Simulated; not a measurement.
Energy of Pt in a hypothetical omega structure (space group No. 191, three atoms per cell) less that of fcc Pt, by level of theory

No measured value is used here.

| level (code) | value (meV/atom) |
|---|---|
| PBE | ___ |
| PBEsol | 165 |
| PBE-D3(BJ) | 165 |

**Question.** What belongs in the gaps?

**Answer.** 
- PBE, value (meV/atom): 145

Density-functional levels without +SOC have no spin–orbit coupling. Each level is taken at its own relaxed cell. The program's density-functional and Hartree–Fock values are scalar-relativistic unless marked +SOC, with PAW data made under PBE.
